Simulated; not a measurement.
Gas-phase electronic energies from the program, PBE0-D4/def2-TZVP geometries. CBS: MP2 limit from def2 TZ/QZ plus the TZ coupled-cluster correction, frozen cores. This one scheme is used for every species. Functionals use def2-TZVPP. HSE06 is defined as in plane-wave codes.

isobutene + H–F → `C=C(C)F` + CH₄  (substitution at a C–C bond)

`C=C(C)C`:

Z-matrix (Å, degrees):
```
C
C 1 1.496
H 1 1.095 2 110.8
H 1 1.091 2 111.9 3 -121.0
H 1 1.095 2 110.8 3 117.9
C 2 1.496 1 115.7 3 -58.8
C 2 1.329 1 122.2 3 121.2
H 6 1.095 2 110.8 1 59.4
H 6 1.095 2 110.8 1 -58.6
H 6 1.091 2 111.8 1 -179.6
H 7 1.085 2 121.4 1 180.0
H 7 1.085 2 121.4 1 -0.0
```

H–F:

```xyz
2

F     0.183    0.250   -0.340
H    -0.183   -0.250    0.340
```

`C=C(C)F`:

```xyz
9

C    -1.216    0.315   -0.642
C    -0.016    0.467   -0.111
C     0.853   -0.550    0.523
F     0.557    1.687   -0.111
H    -1.743    1.155   -1.075
H    -1.685   -0.659   -0.647
H     1.807   -0.616   -0.007
H     1.071   -0.271    1.557
H     0.372   -1.527    0.512
```

CH₄:

```xyz
5

C     0.000    0.000    0.000
H    -0.316    0.566   -0.876
H    -0.791    0.019    0.750
H     0.904    0.446    0.414
H     0.203   -1.031   -0.288
```

```tsv
level	ΔE (kcal/mol)
r2SCAN-D4	1.8
BHLYP-D4	3.2
r2SCANh	2.1
HSE06	3.2
BHLYP	1.9
MP2/def2-SVP	4.8
MP2/CBS(def2)	9.2
CCSD/CBS(def2)	6.7
```

What does CCSD(T)/CBS give? (Best estimate.)

Computed: +6.9 kcal/mol. The listed levels differ from it by -5.1, -3.7, -4.8, -3.7, -5.0, -2.1, 2.3, -0.2 kcal/mol.

Largest T1 diagnostic among the species: 0.011.

At CCSD(T), def2-SVP lies −3.8 kcal/mol from the extrapolated value and def2-TZVPP −1.0 kcal/mol. From r2SCAN to r2SCAN0 (25 % exact exchange), in def2-TZVPP and without D4, ΔE moves by +1.6 kcal/mol. The D4 term adds +1.8 kcal/mol with B3LYP and +1.0 kcal/mol with PBE0; it sums over pairs of atoms, weighted by their polarisabilities, and B3LYP, whose exchange is more repulsive, gets the larger term.

B3LYP here is the variant with VWN-RPA as its local correlation; programs differ in this.

CCSD(T)/CBS has its own doubt, a few kJ/mol and more with outer-core shells, so smaller differences from it don't rank the levels.

Wall-clock times of runs on species here (2 to 12 atoms): BHLYP-D4/def2-TZVPP single point (4 runs), 0.2 to 1.9 s each; PBE0-D4/def2-TZVPP single point (4 runs), 0.15 to 1.8 s each; CCSD(T)/def2-SVP single point (4 runs), 0.15 to 2.5 s each; PBE0-D4/def2-TZVP relaxation (4 runs), 0.76 to 21 s each; CCSD(T)/def2-TZVPP single point (4 runs), 0.25 to 69 s each; PBE0-D4/def2-TZVP vibrational analysis (4 runs), 1.2 to 95 s each. They ran on 2 to 4 threads of Arm Neoverse V1 (where recorded). Some hosts were shared, and the program was a development build.
